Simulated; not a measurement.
# C2H4FO (charge +1): molecular dynamics

Purpose: to follow the molecule's vibrations and see whether its bonds hold. The start is relaxed first. Runs: 150 steps of 1 fs at constant energy, with velocities drawn for 200 K; 150 steps of 0.5 fs under a Langevin thermostat at 700 K. SMILES of the start: [OH2+]C=CF.

All numbers below are computed with an electronic-structure code (RHF/cc-pVDZ).

## Step 1: The structure to begin with

Bond lengths: O1–C2 1.439 Å, C2–C3 1.322 Å, C3–F4 1.323 Å, O1–H5 0.990 Å, O1–H6 0.984 Å, C2–H7 1.076 Å, C3–H8 1.081 Å. Angles: O1–C2–C3 120.1°, O1–C2–H7 114.3°, C3–C2–H7 125.4°, C2–O1–H5 109.1°, C2–O1–H6 112.2°, H5–O1–H6 111.8°, C2–C3–F4 119.5°, C2–C3–H8 125.5°, F4–C3–H8 115.0°.

As a file:

```xyz
8

O    -0.2155    1.2004   -0.3798
C     0.3192    0.1630    0.4621
C     0.2550   -1.1008    0.0791
F    -0.3662   -1.4103   -1.0474
H    -0.6263    0.7879   -1.1801
H    -0.8504    1.7790    0.1002
H     0.8126    0.5218    1.3490
H     0.6716   -1.9410    0.6170
```

## Step 2: Relaxing the start

The input, input.yaml:

```yaml
crystal:
  periodic: [false, false, false]
  atoms:
    - { symbol: O, position_ang: [-0.21551, 1.20044, -0.37982] }
    - { symbol: C, position_ang: [0.3192, 0.16295, 0.46208] }
    - { symbol: C, position_ang: [0.25498, -1.10076, 0.07915] }
    - { symbol: F, position_ang: [-0.36621, -1.41025, -1.04745] }
    - { symbol: H, position_ang: [-0.62627, 0.78786, -1.18014] }
    - { symbol: H, position_ang: [-0.8504, 1.77895, 0.10018] }
    - { symbol: H, position_ang: [0.81257, 0.52179, 1.34897] }
    - { symbol: H, position_ang: [0.67164, -1.94096, 0.61702] }
total_charge: 1
basis:
  gaussian: { orbitals: cc-pVDZ }
hamiltonian:
  xc: hf
relax:
  f_tol: 0.02
  max_steps: 40
scf:
  lower_state_search: "off"
```

Launch:

```bash
$ dft run input.yaml --threads 1 --pin off --max-ram 2048MiB --backend cpu --events-out ev --progress --plain --runs-dir out
```

Standard output, shortened:

```text
Warning: RAYON_NUM_THREADS=1 ignored (pool sized by the plan → 1); use --threads N
[...]
Functional definition: HF
[...]
799 factors; integrals over basis functions are off by at most 3.6e-4 eV
[...]
mean field -6858.34477833 eV, -252.0395218507 hartree, gradient 1.2e-6 eV, S^2 0.000000; 0 other end points of the search recorded, 0 dependent functions left out
[...]
reference -6858.34477833 eV, -252.0395218507 hartree; 16, 16 occupied and 60, 60 virtual orbitals, 799 factors
relax step   1: F+E_penalty+E_count = -6858.34477833 eV  Δ(F+E_penalty+E_count) = +0.000e0 eV  max|allowed force component| = 1.120e0 eV/Å  Δτ_max = 0.0000 Å  (21 SCF iters, accepted)
[...]
relax step   6: F+E_penalty+E_count = -6858.43839923 eV  Δ(F+E_penalty+E_count) = -2.604e-3 eV  max|allowed force component| = 1.117e-1 eV/Å  Δτ_max = 0.0499 Å  (20 SCF iters, accepted)
[...]
relax step  11: F+E_penalty+E_count = -6858.44436080 eV  Δ(F+E_penalty+E_count) = -1.209e-3 eV  max|allowed force component| = 2.006e-1 eV/Å  Δτ_max = 0.0265 Å  (19 SCF iters, accepted)
[...]
relax step  16: F+E_penalty+E_count = -6858.44341254 eV  Δ(F+E_penalty+E_count) = +4.139e-3 eV  max|allowed force component| = 2.870e-1 eV/Å  Δτ_max = 0.0121 Å  (20 SCF iters, rejected (line search))
[...]
relax step  21: F+E_penalty+E_count = -6858.44853301 eV  Δ(F+E_penalty+E_count) = -3.066e-4 eV  max|allowed force component| = 1.254e-2 eV/Å  Δτ_max = 0.0353 Å  (19 SCF iters, accepted)
relax step  22: F+E_penalty+E_count = -6858.44820193 eV  Δ(F+E_penalty+E_count) = +3.311e-4 eV  max|allowed force component| = 1.719e-1 eV/Å  Δτ_max = 0.0729 Å  (18 SCF iters, rejected (line search))
```

## Step 3: More of the same log: start relaxed

The log, continued, shortened:

```text
relax step  23: F+E_penalty+E_count = -6858.44864785 eV  Δ(F+E_penalty+E_count) = -1.148e-4 eV  max|allowed force component| = 4.893e-2 eV/Å  Δτ_max = 0.0356 Å  (18 SCF iters, accepted)
[...]
relax step  25: F+E_penalty+E_count = -6858.44880680 eV  Δ(F+E_penalty+E_count) = -1.590e-4 eV  max|allowed force component| = 1.223e-2 eV/Å  Δτ_max = 0.0140 Å  (20 SCF iters, accepted)
[...]
relax step  27: F+E_penalty+E_count = -6858.44897850 eV  Δ(F+E_penalty+E_count) = -4.835e-5 eV  max|allowed force component| = 5.836e-2 eV/Å  Δτ_max = 0.0178 Å  (20 SCF iters, accepted)
[...]
relax step  29: F+E_penalty+E_count = -6858.44909779 eV  Δ(F+E_penalty+E_count) = -6.207e-5 eV  max|allowed force component| = 4.459e-2 eV/Å  Δτ_max = 0.0155 Å  (20 SCF iters, accepted)
[...]
Total energy: -6858.44921185 eV, -252.0433597117 hartree
Atom 0 at    -0.302275     1.192034    -0.267599 Å, force    -0.006452     0.000116     0.013381 eV/Å
Atom 1 at     0.407267     0.151505     0.464093 Å, force    -0.000100    -0.009521    -0.004890 eV/Å
Atom 2 at     0.180155    -1.096240     0.121928 Å, force     0.003362     0.012860     0.013192 eV/Å
Atom 3 at    -0.650100    -1.388316    -0.834213 Å, force    -0.002347    -0.001651    -0.005780 eV/Å
Atom 4 at    -0.107968     1.259797    -1.207066 Å, force    -0.002990     0.001116    -0.003500 eV/Å
Atom 5 at    -1.247827     1.258896    -0.103203 Å, force     0.012179    -0.001785    -0.006029 eV/Å
Atom 6 at     1.056525     0.553403     1.219307 Å, force    -0.003190     0.004409    -0.003921 eV/Å
Atom 7 at     0.664223    -1.931058     0.606742 Å, force    -0.000463    -0.005544    -0.002453 eV/Å
Dipole moment:     0.002094     0.712941     0.077150 e Å
Checks for a lower state left out: stability, starts, cluster_reference, orbital_swaps, neighbouring_geometries, increment
```

Wall time 33 s (1 thread of Arm Neoverse V2, shared host); peak memory 0.12 GiB.

Step by step, one in 2:

```
step  energy from step 1 (eV)  largest force component (eV/Å)
   1                   0.0000                          1.1198
   3                  -0.0752                          0.6396
   5                  -0.0910                          0.1253
   7                  -0.0976                          0.0595
  9x                  -0.0761                          1.0719
  11                  -0.0996                          0.2006
  13                  -0.1013                          0.0833
  15                  -0.1028                          0.0241
  17                  -0.1029                          0.0145
  19                  -0.1033                          0.1549
  21                  -0.1038                          0.0125
  23                  -0.1039                          0.0489
  25                  -0.1040                          0.0122
  27                  -0.1042                          0.0584
  29                  -0.1043                          0.0446
  31                  -0.1044                          0.0287
  33                  -0.1044                          0.0134
```

Step 1 is the start. 6 steps were tried and not accepted (marked x).

After: Bond lengths: O1–C2 1.457 Å, C2–C3 1.314 Å, C3–F4 1.300 Å, O1–H5 0.962 Å, O1–H6 0.962 Å, C2–H7 1.074 Å, C3–H8 1.080 Å. Angles: O1–C2–C3 117.6°, O1–C2–H7 112.4°, C3–C2–H7 130.0°, C2–O1–H5 116.3°, C2–O1–H6 116.3°, H5–O1–H6 111.1°, C2–C3–F4 121.0°, C2–C3–H8 122.7°, F4–C3–H8 116.3°.

## Step 4: Run 1

150 steps of 1 fs at constant energy, with velocities drawn for 200 K, from the relaxed start.

The input, input.yaml:

```yaml
crystal:
  periodic: [false, false, false]
  atoms:
    - { symbol: O, position_ang: [-0.302275, 1.192034, -0.267599] }
    - { symbol: C, position_ang: [0.407267, 0.151505, 0.464093] }
    - { symbol: C, position_ang: [0.180155, -1.09624, 0.121928] }
    - { symbol: F, position_ang: [-0.6501, -1.388316, -0.834213] }
    - { symbol: H, position_ang: [-0.107968, 1.259797, -1.207066] }
    - { symbol: H, position_ang: [-1.247827, 1.258896, -0.103203] }
    - { symbol: H, position_ang: [1.056525, 0.553403, 1.219307] }
    - { symbol: H, position_ang: [0.664223, -1.931058, 0.606742] }
total_charge: 1
basis:
  gaussian: { orbitals: cc-pVDZ }
hamiltonian:
  xc: hf
md:
  timestep: 1.0
  n_steps: 150
  ensemble: nve
  temperature: 200.0
  initial_velocities: maxwell_boltzmann
  seed: 45024
scf:
  lower_state_search: "off"
```

Launch:

```bash
$ dft run input.yaml --threads 1 --pin off --max-ram 2048MiB --backend cpu --events-out ev --progress --plain --runs-dir out
```

Standard output, shortened:

```text
Warning: RAYON_NUM_THREADS=1 ignored (pool sized by the plan → 1); use --threads N
[...]
[... 1 set-up line as earlier in the session ...]
[...]
797 factors; integrals over basis functions are off by at most 4.7e-4 eV
[...]
mean field -6858.44921339 eV, -252.0433597682 hartree, gradient 1.2e-6 eV, S^2 0.000000; 0 other end points of the search recorded, 0 dependent functions left out
[...]
reference -6858.44921339 eV, -252.0433597682 hartree; 16, 16 occupied and 60, 60 virtual orbitals, 797 factors
md step     0: t =     0.00 fs  T =   200.0 K  F+E_penalty+E_count = -6858.44921339 eV  E_kin = 0.155112 eV  conserved = -6858.29410139 eV  (21 SCF iters)
[...]
md step    18: t =    18.00 fs  T =   138.2 K  F+E_penalty+E_count = -6858.39943396 eV  E_kin = 0.107187 eV  conserved = -6858.29224741 eV  (19 SCF iters)
[...]
md step    36: t =    36.00 fs  T =    88.1 K  F+E_penalty+E_count = -6858.35931275 eV  E_kin = 0.068347 eV  conserved = -6858.29096546 eV  (19 SCF iters)
[...]
md step    54: t =    54.00 fs  T =   109.1 K  F+E_penalty+E_count = -6858.37668034 eV  E_kin = 0.084643 eV  conserved = -6858.29203757 eV  (20 SCF iters)
[...]
md step    72: t =    72.00 fs  T =   132.8 K  F+E_penalty+E_count = -6858.39591371 eV  E_kin = 0.102992 eV  conserved = -6858.29292122 eV  (20 SCF iters)
md step    73: t =    73.00 fs  T =   132.1 K  F+E_penalty+E_count = -6858.39491216 eV  E_kin = 0.102463 eV  conserved = -6858.29244938 eV  (20 SCF iters)
md step    74: t =    74.00 fs  T =   125.2 K  F+E_penalty+E_count = -6858.38855709 eV  E_kin = 0.097073 eV  conserved = -6858.29148419 eV  (20 SCF iters)
```

## Step 5: The output, continued: dynamics from the start

The log, continued, shortened:

```text
md step    75: t =    75.00 fs  T =   126.7 K  F+E_penalty+E_count = -6858.39008950 eV  E_kin = 0.098235 eV  conserved = -6858.29185498 eV  (20 SCF iters)
[...]
md step    94: t =    94.00 fs  T =    65.7 K  F+E_penalty+E_count = -6858.34246893 eV  E_kin = 0.050942 eV  conserved = -6858.29152683 eV  (17 SCF iters)
[...]
md step   113: t =   113.00 fs  T =    82.9 K  F+E_penalty+E_count = -6858.35552808 eV  E_kin = 0.064269 eV  conserved = -6858.29125880 eV  (20 SCF iters)
[...]
md step   132: t =   132.00 fs  T =    61.6 K  F+E_penalty+E_count = -6858.33863059 eV  E_kin = 0.047759 eV  conserved = -6858.29087194 eV  (20 SCF iters)
[...]
md step   149: t =   149.00 fs  T =    84.8 K  F+E_penalty+E_count = -6858.35854607 eV  E_kin = 0.065804 eV  conserved = -6858.29274226 eV  (19 SCF iters)
[...]
Total energy: -6858.35402431 eV, -252.0398616340 hartree
Atom 0 at    -0.305659     1.142033    -0.268644 Å, force    -0.345214     1.150776    -0.626025 eV/Å
Atom 1 at     0.394979     0.156154     0.444287 Å, force     1.258860    -0.722731     0.782519 eV/Å
Atom 2 at     0.204345    -1.098959     0.115913 Å, force    -0.884504     0.845494     0.108366 eV/Å
Atom 3 at    -0.657351    -1.350743    -0.815367 Å, force    -0.254240    -0.520242    -0.636571 eV/Å
Atom 4 at     0.041791     1.489456    -1.098494 Å, force     0.033304    -0.182405     0.091390 eV/Å
Atom 5 at    -1.256828     1.089381    -0.257364 Å, force    -0.500790    -0.007396    -0.100307 eV/Å
Atom 6 at     1.032443     0.559582     1.203659 Å, force     0.111240     0.036460     0.127293 eV/Å
Atom 7 at     0.596111    -1.934934     0.637051 Å, force     0.581342    -0.599957     0.253335 eV/Å
Dipole moment:     0.049246     0.776802     0.027521 e Å
Checks for a lower state left out: stability, starts, cluster_reference, orbital_swaps, neighbouring_geometries, increment
```

Run time: 1.8 min. Hardware: 1 thread of Arm Neoverse V2, shared host; peak memory 0.12 GiB.

## Step 6: What the atoms did

One step in 11; energies are changes from step 0:

```
time (fs)  T (K)  potential energy change (meV/atom)  total energy change (meV/atom)
      0.0    200                                 0.0                            0.00
     11.0     75                                12.4                            0.31
     22.0     82                                11.8                            0.40
     33.0    114                                 8.5                            0.13
     44.0     86                                11.2                            0.20
     55.0     89                                11.2                            0.42
     66.0     96                                10.3                            0.22
     77.0    121                                 7.8                            0.16
     88.0     88                                11.2                            0.34
     99.0     61                                13.8                            0.33
    110.0    141                                 5.9                            0.14
    121.0    117                                 8.3                            0.22
    132.0     62                                13.8                            0.40
    143.0    103                                 9.6                            0.23
    150.0     80                                11.9                            0.23
```

time (fs), T (K) and a bar:
```
      0.0        200 ##############################
      7.0         34 
     13.0        108 #############
     20.0        123 ################
     26.0         66 ######
     33.0        114 ###############
     39.0         73 #######
     46.0        108 #############
     52.0        135 ##################
     59.0         84 #########
     65.0         88 ##########
     72.0        133 ##################
     78.0         99 ############
     85.0        101 ############
     91.0         91 ##########
     98.0         55 ####
    104.0        106 #############
    111.0        130 #################
    117.0         44 ##
    124.0        154 ######################
    130.0         89 ##########
    137.0        110 ##############
    143.0        103 #############
    150.0         80 ########
```

Maxima of the velocity power spectrum (cm⁻¹, relative height; resolution about 440 cm⁻¹): 1000 (100), 1830 (8), 3500 (41).

## Step 7: Frames from the trajectory

Positions (Å) and forces (eV/Å):

```xyz
8
time_fs=19.0 T=141 dE=0.0469
O    -0.319    1.172   -0.281    0.793   -0.168   -0.068
C     0.426    0.144    0.483   -0.191    0.385   -0.425
C     0.199   -1.095    0.129   -0.983   -0.249   -0.362
F    -0.660   -1.360   -0.838    0.691    0.048    0.651
H    -0.074    1.255   -1.218   -0.167   -0.026    0.522
H    -1.273    1.156   -0.174   -0.085   -0.023    0.006
H     1.100    0.528    1.230   -0.218    0.253   -0.120
H     0.624   -1.931    0.656    0.159   -0.219   -0.204
8
time_fs=38.0 T=91 dE=0.0856
O    -0.314    1.134   -0.282   -0.543    0.650    0.307
C     0.412    0.152    0.450    0.508   -0.030    1.025
C     0.185   -1.098    0.147   -0.123   -0.030   -1.351
F    -0.654   -1.344   -0.827    0.065   -0.383    0.278
H     0.015    1.427   -1.131   -0.030   -0.012   -0.274
H    -1.268    1.214   -0.155    0.265   -0.039   -0.185
H     1.036    0.548    1.235   -0.029    0.089   -0.200
H     0.722   -1.939    0.541   -0.113   -0.244    0.401
8
time_fs=56.0 T=92 dE=0.0864
O    -0.316    1.203   -0.270   -0.085   -0.856    0.498
C     0.424    0.141    0.481   -0.226    0.475   -0.746
C     0.195   -1.103    0.108   -0.752    0.829    0.246
F    -0.659   -1.382   -0.825   -0.197    0.245   -0.434
H    -0.004    1.340   -1.163    0.157    0.153   -0.333
H    -1.271    1.059   -0.289    0.184    0.143    0.033
H     1.085    0.605    1.189    0.009   -0.265    0.160
H     0.560   -1.959    0.600    0.910   -0.726    0.577
8
time_fs=75.0 T=127 dE=0.0591
O    -0.295    1.196   -0.243   -0.102    0.797   -0.837
C     0.402    0.157    0.431    0.379    0.386    0.886
C     0.169   -1.082    0.113   -0.013    0.081   -0.535
F    -0.656   -1.412   -0.823   -0.357   -0.046   -0.302
H     0.074    1.462   -1.095   -0.088   -0.006    0.149
H    -1.248    1.137   -0.288   -0.376   -0.071    0.034
H     1.027    0.551    1.210    0.147   -0.138    0.010
H     0.692   -1.866    0.582    0.409   -1.002    0.595
8
time_fs=94.0 T=66 dE=0.1067
O    -0.312    1.230   -0.271    0.268   -0.540    0.549
C     0.420    0.138    0.461   -0.357    0.773   -0.551
C     0.184   -1.111    0.122   -0.975    1.119   -1.248
F    -0.664   -1.427   -0.831    0.707    0.155    0.836
H     0.076    1.688   -1.026    0.037   -0.323    0.143
H    -1.274    1.258   -0.258    0.162   -0.117   -0.010
H     1.081    0.545    1.210   -0.147   -0.026   -0.120
H     0.701   -1.886    0.617    0.306   -1.041    0.400
8
time_fs=112.0 T=104 dE=0.0767
O    -0.293    1.212   -0.233   -0.888    0.471   -0.754
C     0.395    0.170    0.426    0.603   -0.870    0.726
C     0.187   -1.084    0.106   -1.148    0.489   -0.550
F    -0.662   -1.427   -0.826    0.233    0.172    0.091
H     0.100    1.464   -1.073   -0.035    0.198   -0.110
H    -1.253    1.091   -0.334    0.474    0.061    0.095
H     1.048    0.500    1.203    0.116    0.304    0.147
H     0.616   -1.877    0.654    0.645   -0.825    0.356
8
time_fs=131.0 T=73 dE=0.1009
O    -0.320    1.211   -0.271    0.420   -0.530    0.549
C     0.436    0.146    0.476   -0.937   -0.418   -0.806
C     0.173   -1.106    0.125    0.289    1.202   -0.681
F    -0.658   -1.397   -0.826   -0.432    0.391   -0.158
H     0.060    1.487   -1.109    0.088   -0.044   -0.013
H    -1.272    1.106   -0.357    0.023   -0.093    0.113
H     1.081    0.562    1.227    0.001    0.060   -0.004
H     0.677   -1.965    0.474    0.548   -0.567    1.000
8
time_fs=150.0 T=80 dE=0.0952
O    -0.306    1.142   -0.269   -0.345    1.151   -0.626
C     0.395    0.156    0.444    1.259   -0.723    0.782
C     0.204   -1.099    0.116   -0.884    0.846    0.108
F    -0.657   -1.351   -0.815   -0.254   -0.520   -0.637
H     0.042    1.490   -1.099    0.033   -0.182    0.091
H    -1.257    1.089   -0.257   -0.501   -0.007   -0.100
H     1.032    0.560    1.204    0.111    0.036    0.127
H     0.596   -1.935    0.637    0.581   -0.600    0.253
```

On run 1: The temperature starts at 200 K and averages 97 K in the second half, where it ranges from 44 to 154 K; a mean near half the start is what vibrations about a minimum give, since they share energy equally between motion and strain. The total energy strays from its start by at most 0.48 meV/atom, 5.0 % of the mean kinetic energy, fair for a step of 1 fs. The bonding pattern survives the run.

## Step 8: Run 2

150 steps of 0.5 fs under a Langevin thermostat at 700 K, from the relaxed start.

Edit input.yaml of step 4 so:

```diff
@@ -17,8 +17,9 @@
 md:
-  timestep: 1.0
+  timestep: 0.5
   n_steps: 150
-  ensemble: nve
-  temperature: 200.0
+  ensemble: nvt_langevin
+  temperature: 700.0
   initial_velocities: maxwell_boltzmann
-  seed: 45024
+  seed: 586511
+  friction: 0.01
 scf:
```

Launch:

```bash
$ dft run input.yaml --threads 1 --pin off --max-ram 2048MiB --backend cpu --events-out ev --progress --plain --runs-dir out
```

Standard output, shortened:

```text
Warning: RAYON_NUM_THREADS=1 ignored (pool sized by the plan → 1); use --threads N
[...]
[... 1 set-up line as earlier in the session ...]
[...]
797 factors; integrals over basis functions are off by at most 4.7e-4 eV
[...]
mean field -6858.44921339 eV, -252.0433597682 hartree, gradient 1.2e-6 eV, S^2 0.000000; 0 other end points of the search recorded, 0 dependent functions left out
[...]
reference -6858.44921339 eV, -252.0433597682 hartree; 16, 16 occupied and 60, 60 virtual orbitals, 797 factors
md step     0: t =     0.00 fs  T =   612.5 K  F+E_penalty+E_count = -6858.44921339 eV  E_kin = 0.633374 eV  (21 SCF iters)
[...]
md step    18: t =     9.00 fs  T =   434.4 K  F+E_penalty+E_count = -6858.14208226 eV  E_kin = 0.449158 eV  (19 SCF iters)
[...]
md step    36: t =    18.00 fs  T =   578.5 K  F+E_penalty+E_count = -6858.22043292 eV  E_kin = 0.598218 eV  (20 SCF iters)
[...]
md step    54: t =    27.00 fs  T =   453.3 K  F+E_penalty+E_count = -6858.10824579 eV  E_kin = 0.468774 eV  (17 SCF iters)
[...]
md step    72: t =    36.00 fs  T =   430.7 K  F+E_penalty+E_count = -6858.06832184 eV  E_kin = 0.445391 eV  (19 SCF iters)
md step    73: t =    36.50 fs  T =   445.3 K  F+E_penalty+E_count = -6858.09069390 eV  E_kin = 0.460457 eV  (19 SCF iters)
md step    74: t =    37.00 fs  T =   528.9 K  F+E_penalty+E_count = -6858.11627637 eV  E_kin = 0.546926 eV  (19 SCF iters)
```

## Step 9: More of the same log: dynamics from the start

Output, continued, shortened:

```text
md step    75: t =    37.50 fs  T =   563.3 K  F+E_penalty+E_count = -6858.13697961 eV  E_kin = 0.582511 eV  (19 SCF iters)
[...]
md step    94: t =    47.00 fs  T =   702.0 K  F+E_penalty+E_count = -6858.16845031 eV  E_kin = 0.725972 eV  (17 SCF iters)
[...]
md step   113: t =    56.50 fs  T =   677.7 K  F+E_penalty+E_count = -6858.08606515 eV  E_kin = 0.700787 eV  (16 SCF iters)
[...]
md step   132: t =    66.00 fs  T =   553.9 K  F+E_penalty+E_count = -6857.90907809 eV  E_kin = 0.572763 eV  (20 SCF iters)
[...]
md step   149: t =    74.50 fs  T =   838.6 K  F+E_penalty+E_count = -6858.15202644 eV  E_kin = 0.867156 eV  (17 SCF iters)
[...]
md step   150: t =    75.00 fs  T =   754.7 K  F+E_penalty+E_count = -6858.12585980 eV  E_kin = 0.780449 eV  (17 SCF iters)
Total energy: -6858.12585980 eV, -252.0314767431 hartree
Atom 0 at    -0.748651     0.983061     0.001931 Å, force    -0.857379    -2.251671     2.329671 eV/Å
Atom 1 at     0.285495     0.104326     0.417179 Å, force     0.722478     1.210737     1.141006 eV/Å
Atom 2 at     0.456484    -1.000722    -0.222268 Å, force     0.551118    -3.636643    -1.191663 eV/Å
Atom 3 at    -0.367296    -1.457988    -1.142241 Å, force     0.341265     1.031151     0.076534 eV/Å
Atom 4 at    -0.591237     1.716949    -0.519072 Å, force     0.665209     2.286064    -1.882666 eV/Å
Atom 5 at    -1.569457     0.534238    -0.132157 Å, force    -1.051683     0.076191    -0.442410 eV/Å
Atom 6 at     0.752357     0.376272     1.348865 Å, force     0.258944     0.347235    -0.325396 eV/Å
Atom 7 at     1.254774    -1.741591    -0.018774 Å, force    -0.629952     0.936936     0.294924 eV/Å
Dipole moment:    -0.158913     0.809827     0.266132 e Å
Checks for a lower state left out: stability, starts, cluster_reference, orbital_swaps, neighbouring_geometries, increment
```

Wall time 1.8 min (1 thread of Arm Neoverse V2, shared host); peak memory 0.12 GiB.

(Continued in part 2 of 2.)
